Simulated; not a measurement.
Input file for the program: R-CCSD(T)/aug-cc-pV(D+d)Z on H2S (SMILES S). Files ending in .json are basis or fitting sets from the Basis Set Exchange.

Input:
```yaml
crystal:
  periodic: [false, false, false]
  atoms:
    - {symbol: S, position_ang: [-1.99326862, -0.38723822, -0.43804603]}
    - {symbol: H, position_ang: [-1.26360320, 0.64389455, -0.89302091]}
    - {symbol: H, position_ang: [-0.90949051, -1.01259155, 0.05505483]}
basis:
  gaussian:
    orbitals: aug-cc-pV_D+d_Z.json
magnetization: {spin_polarized: false}
correlation: {method: ccsd_t, electrons: outside_noble_gas}
scf: {lower_state_search: off}
```

Program output:

```
WARN dft: RAYON_NUM_THREADS=1 ignored (pool sized by the plan → 1); use --threads N
Functional definition: HF
these checks for a lower state are left out or cut short: stability, starts, cluster_reference, orbital_swaps, neighbouring_geometries, increment
integrals: 0.02 GiB planned
480 factors; integrals over basis functions are off by at most 1.2e-3 eV
mean field: 0.07 GiB planned
mean field evaluation 1: about -10848.6723 eV, gradient 1.1e1 eV
mean field evaluation 2: about -10848.6721 eV, gradient 1.1e1 eV
mean field evaluation 4: about -10849.2265 eV, gradient 1.3e0 eV
mean field evaluation 8: about -10849.2393 eV, gradient 4.8e-4 eV
mean field -10849.23925068 eV, -398.7021885840 hartree, gradient 1.3e-6 eV, S^2 0.000000; 0 other end points of the search recorded, 0 dependent functions left out
5 core orbitals not correlated
reference -10849.23925068 eV, -398.7021885840 hartree; 4, 4 occupied and 41, 41 virtual orbitals, 480 factors
second order -4.26343690 eV of doubles, -0.00000000 eV of singles
coupled cluster: 0.08 GiB planned
cycle   1  -4.74719426 eV  change   -4.8e-1 eV  update   4.9e-2
cycle   2  -4.90368882 eV  change   -1.6e-1 eV  update   1.6e-2
cycle   3  -4.91355793 eV  change   -9.9e-3 eV  update   3.8e-3
cycle   4  -4.91311783 eV  change    4.4e-4 eV  update   1.0e-3
cycle   5  -4.91274019 eV  change    3.8e-4 eV  update   2.7e-4
cycle   6  -4.91269676 eV  change    4.3e-5 eV  update   7.4e-5
cycle   7  -4.91270468 eV  change   -7.9e-6 eV  update   2.3e-5
cycle   8  -4.91270311 eV  change    1.6e-6 eV  update   7.1e-6
perturbative correction -0.14125097 eV, -0.0051908776 hartree
Total energy: -10854.29320477 eV, -398.8879179711 hartree
Checks for a lower state left out: stability, starts, cluster_reference, orbital_swaps, neighbouring_geometries, increment
```

The calculation finished and met its thresholds.

Cost: roughly 0.3 core-seconds.
